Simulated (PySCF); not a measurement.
# SiN2H6 (Si(NH2)2H2), step by step, part 3 of 4

PySCF 2.14.0. The steps go on from the part before.

## (4) The energy at NEVPT2(6,6)/def2-SVPD (sfX2C, density fitting with def2-universal-jkfit) (run 3)

input.xyz reads:

```xyz
9
H6N2Si
Si    -0.469446    -0.015492    -0.317807
N     -0.618300    -0.052254     1.433255
H     -0.622747    -0.894239     1.961776
H     -0.622384     0.766787     1.996679
N      1.130958    -0.000585    -1.044589
H      1.644267     0.833737    -1.214036
H      1.643881    -0.827288    -1.248954
H     -1.133243     1.242560    -0.760186
H     -1.133811    -1.253549    -0.812639
```

input.py reads:

```python
# Si(NH2)2H2
from pyscf import gto, mcscf, mrpt

mol = gto.M(
    atom='input.xyz',
    max_memory=1860,
    spin=0,
    verbose=4,
    basis='def2-svpd',
)

mf = mol.RHF()
mf = mf.sfx2c1e()
mf = mf.density_fit(auxbasis='def2-universal-jkfit')
mf.kernel()

cas = mcscf.CASSCF(mf, 6, 6)
cas.fix_spin_(ss=0.0)
cas.natorb = True
cas.kernel()
e_pt2 = mrpt.NEVPT(cas).kernel()
etot = cas.e_tot + e_pt2
print('E(%s) = %.9f' % ('NEVPT2', etot))
```

Command:

```sh
OMP_NUM_THREADS=1 python input.py
```

The log of the run:

```text
PySCF version 2.14.0

[INPUT] num. atoms = 9
[INPUT] num. electrons = 34
[INPUT] charge = 0
[INPUT] spin (= nelec alpha-beta = 2S) = 0
[INPUT] symmetry False subgroup None
[INPUT] Mole.unit = angstrom
[INPUT] Symbol           X                Y                Z      unit          X                Y                Z       unit  Magmom
[INPUT]  1 Si    -0.469446000000  -0.015492000000  -0.317807000000 AA   -0.887124370273  -0.029275637122  -0.600568190470 Bohr   0.0
[INPUT]  2 N     -0.618300000000  -0.052254000000   1.433255000000 AA   -1.168417662819  -0.098745748913   2.708459416663 Bohr   0.0
[INPUT]  3 H     -0.622747000000  -0.894239000000   1.961776000000 AA   -1.176821274895  -1.689866799905   3.707219357745 Bohr   0.0
[INPUT]  4 H     -0.622384000000   0.766787000000   1.996679000000 AA   -1.176135304311   1.449017425877   3.773176468670 Bohr   0.0
[INPUT]  5 N      1.130958000000  -0.000585000000  -1.044589000000 AA    2.137200878386  -0.001105489783  -1.973987122733 Bohr   0.0
[INPUT]  6 H      1.644267000000   0.833737000000  -1.214036000000 AA    3.107214305660   1.575534589917  -2.294195545362 Bohr   0.0
[INPUT]  7 H      1.643881000000  -0.827288000000  -1.248954000000 AA    3.106484871376  -1.563347746139  -2.360181002180 Bohr   0.0
[INPUT]  8 H     -1.133243000000   1.242560000000  -0.760186000000 AA   -2.141518902580   2.348098093340  -1.436543343729 Bohr   0.0
[INPUT]  9 H     -1.133811000000  -1.253549000000  -0.812639000000 AA   -2.142592267019  -2.368864293722  -1.535665148140 Bohr   0.0

nuclear repulsion = 117.051764815768
number of shells = 50
number of NR pGTOs = 162
number of NR cGTOs = 112
basis = def2-svpd
ecp = {}

******** <class 'pyscf.df.df_jk.DFsfX2C1eRHF'> ********
method = DFsfX2C1eRHF
initial guess = minao
damping factor = 0
level_shift factor = 0
DIIS = <class 'pyscf.scf.diis.CDIIS'>
diis_start_cycle = 1
diis_space = 8
diis_damp = 0
SCF conv_tol = 1e-09
SCF conv_tol_grad = None
SCF max_cycles = 50
direct_scf = False

******** <class 'pyscf.x2c.sfx2c1e.SpinFreeX2CHelper'> ********
approx = 1e
xuncontract = 1
Set gradient conv threshold to 3.16228e-05
Initial guess from minao.
******** <class 'pyscf.df.df.DF'> ********
auxbasis = def2-universal-jkfit
init E= -401.77851363228
  HOMO = -0.287149061340858  LUMO = 0.0551028609326512  gap/eV = 9.31315
cycle= 1 E= -401.777295307417  delta_E= 0.00122  |g|= 0.334  |ddm|= 3.45
  HOMO = -0.365539638603788  LUMO = 0.0922886085308612  gap/eV = 12.45814
cycle= 2 E= -401.808924383173  delta_E= -0.0316  |g|= 0.116  |ddm|= 0.631
  HOMO = -0.397692941095623  LUMO = 0.0910971864800816  gap/eV = 13.30066
cycle= 3 E= -401.812481336621  delta_E= -0.00356  |g|= 0.0457  |ddm|= 0.236
  HOMO = -0.38512856090945  LUMO = 0.0928603364938341  gap/eV = 13.00674
cycle= 4 E= -401.813071969839  delta_E= -0.000591  |g|= 0.00421  |ddm|= 0.088
  HOMO = -0.385708987353205  LUMO = 0.0927873212040224  gap/eV = 13.02055
cycle= 5 E= -401.813081983216  delta_E= -1e-05  |g|= 0.000753  |ddm|= 0.0157
  HOMO = -0.38573213419663  LUMO = 0.0927830005216665  gap/eV = 13.02106
cycle= 6 E= -401.813082359871  delta_E= -3.77e-07  |g|= 0.000156  |ddm|= 0.00317
  HOMO = -0.385725649549104  LUMO = 0.0927832992254114  gap/eV = 13.02089
cycle= 7 E= -401.813082376617  delta_E= -1.67e-08  |g|= 3.21e-05  |ddm|= 0.000861
  HOMO = -0.385727111484397  LUMO = 0.0927822058509484  gap/eV = 13.02090
cycle= 8 E= -401.813082377272  delta_E= -6.55e-10  |g|= 9.16e-06  |ddm|= 0.000152
  HOMO = -0.385726294548694  LUMO = 0.0927822021073794  gap/eV = 13.02088
Extra cycle  E= -401.813082377332  delta_E= -5.99e-11  |g|= 3.95e-06  |ddm|= 3.43e-05
converged SCF energy = -401.813082377332

******** <class 'pyscf.mcscf.df.DFCASSCF'> ********
CAS (3e+3e, 6o), ncore = 14, nvir = 92
max_cycle_macro = 50
max_cycle_micro = 4
conv_tol = 1e-07
conv_tol_grad = None
orbital rotation max_stepsize = 0.02
orbital rotation threshold for CI restart = 0.01
augmented hessian ah_max_cycle = 30
augmented hessian ah_conv_tol = 1e-12
augmented hessian ah_linear dependence = 1e-14
augmented hessian ah_level shift = 1e-08
augmented hessian ah_start_tol = 2.5
augmented hessian ah_start_cycle = 3
augmented hessian ah_grad_trust_region = 3
kf_trust_region = 3
kf_interval = 4
ci_response_space = 4
ci_grad_trust_region = 3
with_dep4 0
natorb = True
canonicalization = True
sorting_mo_energy = False
ao2mo_level = 2
internal_rotation = False
******** <class 'pyscf.fci.addons.SpinPenaltyFCISolver'> ********
max. cycles = 50
conv_tol = 1e-08
davidson only = True
linear dependence = 1e-12
level shift = 0.001
max iter space = 12
nroots = 1
pspace_size = 400
spin = None
DFCASCI/DFCASSCF: density fitting for JK matrix and 2e integral transformation
CASCI E = -401.813290364356  S^2 = 0.0000000
Set conv_tol_grad to 0.000316228
macro iter   1 ( 12 JK    3 micro), CASSCF E = -401.814271897520  dE = -9.81533164e-04  S^2 = 0.0000000
               |grad[o]|=0.000835  |grad[c]|=0.00468  |ddm|=0.0169  |maxRot[o]|=0.112
macro iter   2 ( 21 JK    4 micro), CASSCF E = -401.822542582363  dE = -8.27068484e-03  S^2 = 0.0000000
               |grad[o]|=0.00526  |grad[c]|=0.0337  |ddm|=0.0317  |maxRot[o]|=0.241
macro iter   3 ( 21 JK    4 micro), CASSCF E = -401.831842357061  dE = -9.29977470e-03  S^2 = 0.0000000
               |grad[o]|=0.017  |grad[c]|=0.0234  |ddm|=0.0109  |maxRot[o]|=0.307
macro iter   4 ( 21 JK    4 micro), CASSCF E = -401.837174819865  dE = -5.33246280e-03  S^2 = 0.0000000
               |grad[o]|=0.0169  |grad[c]|=0.0124  |ddm|=0.00432  |maxRot[o]|=0.176
macro iter   5 ( 21 JK    4 micro), CASSCF E = -401.840342335390  dE = -3.16751552e-03  S^2 = 0.0000000
               |grad[o]|=0.0107  |grad[c]|=0.0237  |ddm|=0.00692  |maxRot[o]|= 0.15
macro iter   6 ( 17 JK    4 micro), CASSCF E = -401.841165859797  dE = -8.23524407e-04  S^2 = 0.0000000
               |grad[o]|=0.00719  |grad[c]|=0.0118  |ddm|=0.00466  |maxRot[o]|=0.0969
macro iter   7 ( 17 JK    4 micro), CASSCF E = -401.841355293005  dE = -1.89433209e-04  S^2 = 0.0000000
               |grad[o]|=0.00451  |grad[c]|=0.00521  |ddm|=0.0012  |maxRot[o]|=0.0665
macro iter   8 ( 21 JK    4 micro), CASSCF E = -401.841414035934  dE = -5.87429284e-05  S^2 = 0.0000000
               |grad[o]|=0.00345  |grad[c]|=0.00312  |ddm|=0.000375  |maxRot[o]|=0.119
macro iter   9 (  7 JK    2 micro), CASSCF E = -401.841496870669  dE = -8.28347350e-05  S^2 = 0.0000000
               |grad[o]|=0.00266  |grad[c]|=0.00109  |ddm|=0.000306  |maxRot[o]|=0.0699
macro iter  10 (  7 JK    2 micro), CASSCF E = -401.841759420269  dE = -2.62549600e-04  S^2 = 0.0000000
               |grad[o]|=0.00231  |grad[c]|=0.00308  |ddm|=0.000895  |maxRot[o]|=0.0691
macro iter  11 (  7 JK    2 micro), CASSCF E = -401.842272393957  dE = -5.12973688e-04  S^2 = 0.0000000
               |grad[o]|=0.00232  |grad[c]|=0.00263  |ddm|=0.00625  |maxRot[o]|=0.0627
macro iter  12 ( 21 JK    4 micro), CASSCF E = -401.843308529996  dE = -1.03613604e-03  S^2 = 0.0000000
               |grad[o]|=0.00307  |grad[c]|=0.00511  |ddm|=0.00431  |maxRot[o]|=0.159
macro iter  13 ( 21 JK    4 micro), CASSCF E = -401.846922594839  dE = -3.61406484e-03  S^2 = 0.0000000
               |grad[o]|=0.00538  |grad[c]|=0.00769  |ddm|=0.00934  |maxRot[o]|=0.156
macro iter  14 ( 21 JK    4 micro), CASSCF E = -401.851545878734  dE = -4.62328389e-03  S^2 = 0.0000000
               |grad[o]|=0.00842  |grad[c]|=0.0196  |ddm|=0.0107  |maxRot[o]|=0.136
macro iter  15 ( 21 JK    4 micro), CASSCF E = -401.853452267631  dE = -1.90638890e-03  S^2 = 0.0000000
               |grad[o]|=0.0089  |grad[c]|=0.0339  |ddm|=0.0139  |maxRot[o]|=0.112
macro iter  16 ( 21 JK    4 micro), CASSCF E = -401.854149574112  dE = -6.97306481e-04  S^2 = 0.0000000
               |grad[o]|=0.00949  |grad[c]|=0.00727  |ddm|=0.00158  |maxRot[o]|=0.0629
macro iter  17 ( 16 JK    4 micro), CASSCF E = -401.854553939290  dE = -4.04365178e-04  S^2 = 0.0000000
               |grad[o]|=0.00476  |grad[c]|=0.0119  |ddm|=0.00382  |maxRot[o]|=0.063
macro iter  18 (  6 JK    2 micro), CASSCF E = -401.854624400225  dE = -7.04609351e-05  S^2 = 0.0000000
               |grad[o]|=0.00133  |grad[c]|=0.00497  |ddm|=0.0021  |maxRot[o]|= 0.05
macro iter  19 (  6 JK    2 micro), CASSCF E = -401.854654916252  dE = -3.05160265e-05  S^2 = 0.0000000
               |grad[o]|=0.000747  |grad[c]|=0.00394  |ddm|=0.00177  |maxRot[o]|=0.0462
macro iter  20 ( 16 JK    4 micro), CASSCF E = -401.854642231584  dE =  1.26846683e-05  S^2 = 0.0000000
               |grad[o]|=0.00048  |grad[c]|=0.000763  |ddm|=0.000273  |maxRot[o]|=0.0252
macro iter  21 ( 21 JK    4 micro), CASSCF E = -401.854642509817  dE = -2.78233586e-07  S^2 = 0.0000000
               |grad[o]|=0.000436  |grad[c]|=0.00222  |ddm|=0.000501  |maxRot[o]|=0.000917
macro iter  22 (  6 JK    2 micro), CASSCF E = -401.854656606877  dE = -1.40970595e-05  S^2 = 0.0000000
               |grad[o]|=0.000371  |grad[c]|=0.00144  |ddm|=0.0007  |maxRot[o]|=0.0274
macro iter  23 (  5 JK    2 micro), CASSCF E = -401.854663755872  dE = -7.14899573e-06  S^2 = 0.0000000
               |grad[o]|=0.000235  |grad[c]|=0.001  |ddm|=0.000429  |maxRot[o]|=0.0212
macro iter  24 ( 12 JK    4 micro), CASSCF E = -401.854666251767  dE = -2.49589442e-06  S^2 = 0.0000000
               |grad[o]|=0.000212  |grad[c]|=0.000445  |ddm|=0.000128  |maxRot[o]|=0.0107
macro iter  25 (  3 JK    1 micro), CASSCF E = -401.854667855499  dE = -1.60373219e-06  S^2 = 0.0000000
               |grad[o]|=0.000134  |grad[c]|=0.00109  |ddm|=0.000155  |maxRot[o]|=0.0113
macro iter  26 (  5 JK    1 micro), CASSCF E = -401.854668322635  dE = -4.67135578e-07  S^2 = 0.0000000
               |grad[o]|=8.9e-05  |grad[c]|=0.000576  |ddm|=9.54e-05  |maxRot[o]|=0.00578
macro iter  27 (  7 JK    1 micro), CASSCF E = -401.854668456404  dE = -1.33769390e-07  S^2 = 0.0000000
               |grad[o]|=6.78e-05  |grad[c]|=0.000309  |ddm|=7.29e-05  |maxRot[o]|=0.00305
macro iter  28 (  6 JK    1 micro), CASSCF E = -401.854668493837  dE = -3.74325850e-08  S^2 = 0.0000000
               |grad[o]|=3.83e-05  |grad[c]|=0.000174  |ddm|=4.13e-05  |maxRot[o]|=0.00156
1-step CASSCF converged in  28 macro (386 JK  85 micro) steps
CASSCF canonicalization
Natural occ [1.98682553 1.9817578  1.98091316 0.02311578 0.01706398 0.01032376]
Natural orbital (expansion on meta-Lowdin AOs) in CAS space
               #1        #2        #3        #4        #5
0 Si 1s          0.00035  -0.00023  -0.00000  -0.00011  -0.00012
0 Si 2s          0.00665  -0.00345  -0.00000   0.00469   0.00143
0 Si 3s         -0.31155   0.27258   0.00001  -0.50219  -0.26128
0 Si 4s          0.01927  -0.01833  -0.00000  -0.02990  -0.00394
0 Si 5s         -0.00526   0.00143   0.00000   0.02968  -0.01658
0 Si 2px        -0.00062   0.00270  -0.00060   0.00025   0.00001
[... 104 lines of this table left out ...]
8 H 3py         -0.00345  -0.00957  -0.00034  -0.00853   0.02691
8 H 3pz          0.00449   0.00956   0.01606   0.00922  -0.02775
               #6
0 Si 1s         -0.00000
0 Si 2s          0.00000
0 Si 3s         -0.00000
0 Si 4s         -0.00000
0 Si 5s         -0.00000
0 Si 2px         0.00007
0 Si 2py         0.00000
0 Si 2pz        -0.00010
0 Si 3px        -0.10863
0 Si 3py        -0.00321
0 Si 3pz         0.15388
0 Si 4px         0.07175
0 Si 4py         0.00212
0 Si 4pz        -0.10163
0 Si 3dxy       -0.00257
0 Si 3dyz       -0.00620
0 Si 3dz^2       0.27189
0 Si 3dxz        0.11163
0 Si 3dx2-y2    -0.15710
0 Si 4dxy       -0.00009
0 Si 4dyz       -0.00089
0 Si 4dz^2       0.02805
0 Si 4dxz        0.01152
0 Si 4dx2-y2    -0.01622
1 N 1s          -0.00005
1 N 2s          -0.15644
1 N 3s           0.06177
1 N 4s          -0.17166
1 N 2px          0.07473
1 N 2py          0.00071
1 N 2pz         -0.03453
1 N 3px          0.45433
1 N 3py          0.00276
1 N 3pz         -0.12204
1 N 3dxy        -0.00109
1 N 3dyz         0.00053
1 N 3dz^2        0.04256
1 N 3dxz         0.05784
1 N 3dx2-y2     -0.11158
1 N 4dxy         0.00019
1 N 4dyz         0.00127
1 N 4dz^2       -0.04603
1 N 4dxz        -0.00239
1 N 4dx2-y2      0.01115
2 H 1s           0.08036
2 H 2s           0.00409
2 H 2px          0.16146
2 H 2py          0.01141
2 H 2pz         -0.03380
2 H 3px          0.13845
2 H 3py         -0.00064
2 H 3pz         -0.00751
3 H 1s           0.08036
3 H 2s           0.00435
3 H 2px          0.16161
3 H 2py         -0.00992
3 H 2pz         -0.03436
3 H 3px          0.13852
3 H 3py          0.00090
3 H 3pz         -0.00759
4 N 1s           0.00005
4 N 2s           0.15644
4 N 3s          -0.06177
4 N 4s           0.17166
4 N 2px          0.00751
4 N 2py          0.00172
4 N 2pz         -0.08196
4 N 3px         -0.03716
4 N 3py          0.00957
4 N 3pz         -0.46887
4 N 3dxy        -0.00007
4 N 3dyz        -0.00518
4 N 3dz^2        0.13144
4 N 3dxz         0.01362
4 N 3dx2-y2      0.01102
4 N 4dxy         0.00066
4 N 4dyz         0.00010
4 N 4dz^2       -0.02515
4 N 4dxz        -0.02683
4 N 4dx2-y2      0.02997
5 H 1s          -0.08036
5 H 2s          -0.00435
5 H 2px         -0.02196
5 H 2py          0.01405
5 H 2pz         -0.16346
5 H 3px         -0.03923
5 H 3py          0.00203
5 H 3pz         -0.13305
6 H 1s          -0.08036
6 H 2s          -0.00409
6 H 2px         -0.02202
6 H 2py         -0.00729
6 H 2pz         -0.16372
6 H 3px         -0.03932
6 H 3py          0.00357
6 H 3pz         -0.13291
7 H 1s           0.00000
7 H 2s          -0.00000
7 H 2px          0.02948
7 H 2py          0.00087
7 H 2pz         -0.04175
7 H 3px          0.03586
7 H 3py          0.00106
7 H 3pz         -0.05079
8 H 1s           0.00000
8 H 2s           0.00000
8 H 2px          0.02966
8 H 2py          0.00088
8 H 2pz         -0.04202
8 H 3px          0.03587
8 H 3py          0.00106
8 H 3pz         -0.05081
<CAS-nat-orb|mo-hf>  15     8       -0.44516749
<CAS-nat-orb|mo-hf>  15     14       0.50974433
<CAS-nat-orb|mo-hf>  15     16       0.63886910
<CAS-nat-orb|mo-hf>  16     14       0.60036505
<CAS-nat-orb|mo-hf>  16     15       0.71166090
<CAS-nat-orb|mo-hf>  17     17       0.86207752
<CAS-nat-orb|mo-hf>  18     34      -0.46775087
<CAS-nat-orb|mo-hf>  20     32       0.45480242
<CAS-nat-orb|mo-hf>  20     72       0.43475794
<CAS-nat-orb|mo-hf>  20     75       0.47858104
CASSCF energy = -401.854668493837
CASCI E = -401.854668493837  E(CI) = -7.96653183339430  S^2 = 0.0000000

******** <class 'pyscf.mrpt.nevpt2.NEVPT'> ********
NEVPT2 (3e+3e, 6o), ncore = 14, nvir = 92
root = 0
Natural occ [1.98682553 1.9817578  1.98091316 0.02311578 0.01706398 0.01032376]
Natural orbital (expansion on meta-Lowdin AOs) in CAS space
               #1        #2        #3        #4        #5
0 Si 1s          0.00035  -0.00023  -0.00000  -0.00011  -0.00012
0 Si 2s          0.00665  -0.00345  -0.00000   0.00469   0.00143
0 Si 3s         -0.31155   0.27258   0.00001  -0.50219  -0.26128
0 Si 4s          0.01927  -0.01833  -0.00000  -0.02990  -0.00394
0 Si 5s         -0.00526   0.00143   0.00000   0.02968  -0.01658
0 Si 2px        -0.00062   0.00270  -0.00060   0.00025   0.00001
[... 104 lines of this table left out ...]
8 H 3py         -0.00345  -0.00957  -0.00034  -0.00853   0.02691
8 H 3pz          0.00449   0.00956   0.01606   0.00922  -0.02775
               #6
0 Si 1s         -0.00000
0 Si 2s          0.00000
0 Si 3s         -0.00000
0 Si 4s         -0.00000
0 Si 5s         -0.00000
0 Si 2px         0.00007
0 Si 2py         0.00000
0 Si 2pz        -0.00010
0 Si 3px        -0.10863
0 Si 3py        -0.00321
0 Si 3pz         0.15388
0 Si 4px         0.07175
0 Si 4py         0.00212
0 Si 4pz        -0.10163
0 Si 3dxy       -0.00257
0 Si 3dyz       -0.00620
0 Si 3dz^2       0.27189
0 Si 3dxz        0.11163
0 Si 3dx2-y2    -0.15710
0 Si 4dxy       -0.00009
0 Si 4dyz       -0.00089
0 Si 4dz^2       0.02805
0 Si 4dxz        0.01152
0 Si 4dx2-y2    -0.01622
1 N 1s          -0.00005
1 N 2s          -0.15644
1 N 3s           0.06177
1 N 4s          -0.17166
1 N 2px          0.07473
1 N 2py          0.00071
1 N 2pz         -0.03453
1 N 3px          0.45433
1 N 3py          0.00276
1 N 3pz         -0.12204
1 N 3dxy        -0.00109
1 N 3dyz         0.00053
1 N 3dz^2        0.04256
1 N 3dxz         0.05784
1 N 3dx2-y2     -0.11158
1 N 4dxy         0.00019
1 N 4dyz         0.00127
1 N 4dz^2       -0.04603
1 N 4dxz        -0.00239
1 N 4dx2-y2      0.01115
2 H 1s           0.08036
2 H 2s           0.00409
2 H 2px          0.16146
2 H 2py          0.01141
2 H 2pz         -0.03380
2 H 3px          0.13845
2 H 3py         -0.00064
2 H 3pz         -0.00751
3 H 1s           0.08036
3 H 2s           0.00435
3 H 2px          0.16161
3 H 2py         -0.00992
3 H 2pz         -0.03436
3 H 3px          0.13852
3 H 3py          0.00090
3 H 3pz         -0.00759
4 N 1s           0.00005
4 N 2s           0.15644
4 N 3s          -0.06177
4 N 4s           0.17166
4 N 2px          0.00751
4 N 2py          0.00172
4 N 2pz         -0.08196
4 N 3px         -0.03716
4 N 3py          0.00957
4 N 3pz         -0.46887
4 N 3dxy        -0.00007
4 N 3dyz        -0.00518
4 N 3dz^2        0.13144
4 N 3dxz         0.01362
4 N 3dx2-y2      0.01102
4 N 4dxy         0.00066
4 N 4dyz         0.00010
4 N 4dz^2       -0.02515
4 N 4dxz        -0.02683
4 N 4dx2-y2      0.02997
5 H 1s          -0.08036
5 H 2s          -0.00435
5 H 2px         -0.02196
5 H 2py          0.01405
5 H 2pz         -0.16346
5 H 3px         -0.03923
5 H 3py          0.00203
5 H 3pz         -0.13305
6 H 1s          -0.08036
6 H 2s          -0.00409
6 H 2px         -0.02202
6 H 2py         -0.00729
6 H 2pz         -0.16372
6 H 3px         -0.03932
6 H 3py          0.00357
6 H 3pz         -0.13291
7 H 1s           0.00000
7 H 2s          -0.00000
7 H 2px          0.02948
7 H 2py          0.00087
7 H 2pz         -0.04175
7 H 3px          0.03586
7 H 3py          0.00106
7 H 3pz         -0.05079
8 H 1s           0.00000
8 H 2s           0.00000
8 H 2px          0.02966
8 H 2py          0.00088
8 H 2pz         -0.04202
8 H 3px          0.03587
8 H 3py          0.00106
8 H 3pz         -0.05081
<CAS-nat-orb|mo-hf>  15     8       -0.44516749
<CAS-nat-orb|mo-hf>  15     14       0.50974433
<CAS-nat-orb|mo-hf>  15     16       0.63886910
<CAS-nat-orb|mo-hf>  16     14       0.60036505
<CAS-nat-orb|mo-hf>  16     15       0.71166090
<CAS-nat-orb|mo-hf>  17     17       0.86207752
<CAS-nat-orb|mo-hf>  18     34      -0.46775087
<CAS-nat-orb|mo-hf>  20     32       0.45480242
<CAS-nat-orb|mo-hf>  20     72       0.43475794
<CAS-nat-orb|mo-hf>  20     75       0.47858104
Using density fitting integrals for NEVPT2
Sr    (-1)',   E = -0.00225254227345
Si    (+1)',   E = -0.00101859473530
Sijrs (0)  ,   E = -0.25589628210823
Sijr  (+1) ,   E = -0.01245552775718
Srsi  (-1) ,   E = -0.07835511765279
Srs   (-2) ,   E = -0.02645286642686
Sij   (+2) ,   E = -0.00084549899154
Sir   (0)' ,   E = -0.06776198355813
Nevpt2 Energy = -0.445038413503472
E(NEVPT2) = -402.299706907
```

It took 3.1 min on 1 thread of AMD EPYC (Zen 3), shared host; peak memory 0.24 GiB.

(Continued in part 4 of 4.)
